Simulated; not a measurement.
**CCSDT(Q)/B/STO-3G (accuracy low, nuclear model gaussian) run of C2H3O+ (SMILES CC#[O+])**

What is the vertical ionisation energy of C2H3O+ at CCSDT(Q)/B/STO-3G (accuracy low, nuclear model gaussian)? 

The results are computed with an electronic-structure code.

**1. The molecule**

C2H3O+: 6 atoms, total charge +1, spin state singlet. SMILES: `CC#[O+]`. The shape is that of a PBE0-D4/def2-TZVP optimisation.

Bond lengths: C1–C2 1.418 Å, C2–O3 1.111 Å, C1–H4 1.098 Å, C1–H5 1.098 Å, C1–H6 1.098 Å. Angles: C1–C2–O3 180.0°, C2–C1–H4 108.3°, C2–C1–H5 108.3°, C2–C1–H6 108.3°, H4–C1–H5 110.6°, H4–C1–H6 110.6°, H5–C1–H6 110.6°.

**2. Energy and forces at CCSDT(Q)/B/STO-3G (accuracy low, nuclear model gaussian)**

File in.yaml:

```yaml
basis:
  gaussian: {orbitals: STO-3G, nuclear_model: gaussian}
crystal:
  periodic: [false, false, false]
  atoms:
    - {symbol: C, position_ang: [-0.321600, 0.308400, -0.192600]}
    - {symbol: C, position_ang: [0.617700, -0.592600, 0.370000]}
    - {symbol: O, position_ang: [1.353900, -1.298000, 0.810700]}
    - {symbol: H, position_ang: [-0.073700, 0.447100, -1.253200]}
    - {symbol: H, position_ang: [-1.324100, -0.126000, -0.083500]}
    - {symbol: H, position_ang: [-0.252100, 1.261200, 0.348500]}
total_charge: 1
correlation: {method: ccsdt_q_b, electrons: outside_noble_gas}
accuracy: low
scf: {omitted_lower_state_checks: [atomic_configurations, stability]}
output: {forces: true, orbitals: {seedname: orbitals}}
```

Command:

```
$ dft run in.yaml --threads 1 --pin off --max-ram 2610MiB --events-out events.jsonl --progress --plain --runs-dir runs
```

Output, shortened:

```text
Warning: RAYON_NUM_THREADS=1 ignored (pool sized by the plan → 1); use --threads N
Functional definition: HF
  name "HF"
[...]
313 factors; integrals over basis functions are off by at most 3.4e-8 eV
[...]
mean field -4085.43370251 eV, -150.1369193606 hartree, gradient 1.9e-6 eV, S^2 0.000000; 0 other end points of the search recorded, 0 dependent functions left out
3 core orbitals not correlated: weight in the atoms' cores, before any rotation towards them, 1.000 or more for the frozen orbitals, at most 0.000 for the correlated occupied ones
reference -4085.43370251 eV, -150.1369193606 hartree; 8, 8 occupied and 7, 7 virtual orbitals, 313 factors
second order -5.29710204 eV of doubles, -0.00000000 eV of singles
cycle   1  -5.40721340 eV  change   -1.1e-1 eV  update   1.1e-1
[...]
cycle  12  -6.01788966 eV  change   -1.9e-6 eV  update   1.1e-6
perturbative correction -0.00679888 eV, -0.0002498542 hartree
[...]
Total energy: -4091.45839104 eV, -150.3583225807 hartree
Atom 0 at    -0.321600     0.308400    -0.192600 Å, force    -1.938789     1.854398    -1.161152 eV/Å
Atom 1 at     0.617700    -0.592600     0.370000 Å, force    -5.246528     5.027842    -3.140949 eV/Å
Atom 2 at     1.353900    -1.298000     0.810700 Å, force     7.979551    -7.647661     4.777305 eV/Å
Atom 3 at    -0.073700     0.447100    -1.253200 Å, force     0.135910     0.186620    -0.936423 eV/Å
Atom 4 at    -1.324100    -0.126000    -0.083500 Å, force    -0.915865    -0.295132     0.048138 eV/Å
Atom 5 at    -0.252100     1.261200     0.348500 Å, force    -0.014280     0.873933     0.413082 eV/Å
Dipole moment:    -0.157832     0.151203    -0.094484 e Å
```

Run time: 11 s. Hardware: 1 thread of Intel Xeon 6975P-C (Granite Rapids), shared host; peak memory 0.31 GiB.

**3. Doublet [C2H3O]2+, same level**

Changes to in.yaml since step 2:

```diff
@@ -1,3 +1 @@
-basis:
-  gaussian: {orbitals: STO-3G, nuclear_model: gaussian}
 crystal:
@@ -11,3 +9,6 @@
     - {symbol: H, position_ang: [-0.252100, 1.261200, 0.348500]}
-total_charge: 1
+basis:
+  gaussian: {orbitals: STO-3G, nuclear_model: gaussian}
+total_charge: 2
+magnetization: {spin_polarized: true, initial_magnetization: 1}
 correlation: {method: ccsdt_q_b, electrons: outside_noble_gas}
```

Command:

```
$ dft run in.yaml --threads 1 --pin off --max-ram 2610MiB --events-out events.jsonl --progress --plain --runs-dir runs
```

Output, shortened:

```text
Warning: RAYON_NUM_THREADS=1 ignored (pool sized by the plan → 1); use --threads N
[... 2 set-up lines as earlier in the session ...]
[...]
313 factors; integrals over basis functions are off by at most 3.4e-8 eV
[...]
mean field -4064.00338412 eV, -149.3493696860 hartree, gradient 7.8e-9 eV, S^2 0.947410; 11 other end points of the search recorded, 0 dependent functions left out
determinant -4064.00338412 eV, -149.3493696860 hartree, with singles and doubles -4069.62948953 eV, -149.5561252463 hartree
determinant -4064.00331194 eV, -149.3493670335 hartree, with singles and doubles -4069.62942942 eV, -149.5561230372 hartree
determinant -4064.00293927 eV, -149.3493533382 hartree, with singles and doubles -4069.62908014 eV, -149.5561102015 hartree
determinant -4064.00197393 eV, -149.3493178624 hartree, with singles and doubles -4069.63068266 eV, -149.5561690932 hartree
[...]
reference -4064.00197393 eV, -149.3493178625 hartree; 8, 7 occupied and 7, 8 virtual orbitals, 313 factors
second order -4.48085967 eV of doubles, -0.00000000 eV of singles
cycle   1  -4.87340488 eV  change   -3.9e-1 eV  update   1.1e-1
[...]
cycle  33  -5.78504823 eV  change    8.7e-7 eV  update   2.9e-7
perturbative correction -0.02799444 eV, -0.0010287767 hartree
[...]
Total energy: -4069.81501660 eV, -149.5629432404 hartree
Atom 0 at    -0.321600     0.308400    -0.192600 Å, force     3.058759     2.844977     4.602180 eV/Å
Atom 1 at     0.617700    -0.592600     0.370000 Å, force    -6.959611     6.657514    -4.172160 eV/Å
Atom 2 at     1.353900    -1.298000     0.810700 Å, force    10.322420    -9.856158     6.196942 eV/Å
Atom 3 at    -0.073700     0.447100    -1.253200 Å, force    -0.966865     0.134408    -5.818935 eV/Å
Atom 4 at    -1.324100    -0.126000    -0.083500 Å, force    -5.347188    -1.853526    -1.734623 eV/Å
Atom 5 at    -0.252100     1.261200     0.348500 Å, force    -0.107515     2.072785     0.926597 eV/Å
Dipole moment:    -0.754306     0.605212    -0.508107 e Å
```

Run time: 22 s. Hardware: 1 thread of Intel Xeon 6975P-C (Granite Rapids), shared host; peak memory 0.69 GiB.

**4. What came out**

Level: CCSDT(Q)/B/STO-3G (accuracy low, nuclear model gaussian), 3 core orbitals frozen.

| quantity | value |
| --- | --- |
| singlet C2H3O+: total energy | -150.35832 Eh |
| singlet C2H3O+: HOMO energy (Hartree–Fock orbitals) | -22.48 eV |
| singlet C2H3O+: LUMO energy (Hartree–Fock orbitals) | -2.29 eV |
| singlet C2H3O+: HOMO–LUMO gap (Hartree–Fock orbitals) | 20.19 eV |
| singlet C2H3O+: correlation energy (3 core orbitals frozen) | -221.4 mEh |
| singlet C2H3O+: T1 diagnostic | 0.011 |
| singlet C2H3O+: largest force on an atom | 12.041 eV/Å |
| doublet [C2H3O]2+: total energy | -149.56294 Eh |
| doublet [C2H3O]2+: HOMO energy (Hartree–Fock orbitals) (highest over α and β) | -31.23 eV |
| doublet [C2H3O]2+: LUMO energy (Hartree–Fock orbitals) (lowest over α and β) | -20.47 eV |
| doublet [C2H3O]2+: correlation energy (3 core orbitals frozen) | -213.6 mEh |
| doublet [C2H3O]2+: ⟨S²⟩ | 0.949 |
| doublet [C2H3O]2+: T1 diagnostic | 0.042 |
| doublet [C2H3O]2+: largest force on an atom | 15.560 eV/Å |
| vertical ionisation energy (to the doublet dication) | 21.643 eV |

In words: Removing an electron at fixed nuclei costs 21.64 eV (499 kcal/mol). The largest force (singlet C2H3O+) is 12.04 eV/Å: the shape isn't a stationary point for this species at this level. Mulliken charges (singlet C2H3O+) run from -0.18 on C1 to +0.49 on C2; they depend strongly on the basis. The accuracy setting (singlet C2H3O+) is loose, so the last digits carry no meaning. ⟨S²⟩ (doublet [C2H3O]2+) is 0.95 where a pure doublet has 0.75: the reference is spin-contaminated. The SCF solution (doublet [C2H3O]2+) is unstable: a lower one exists.
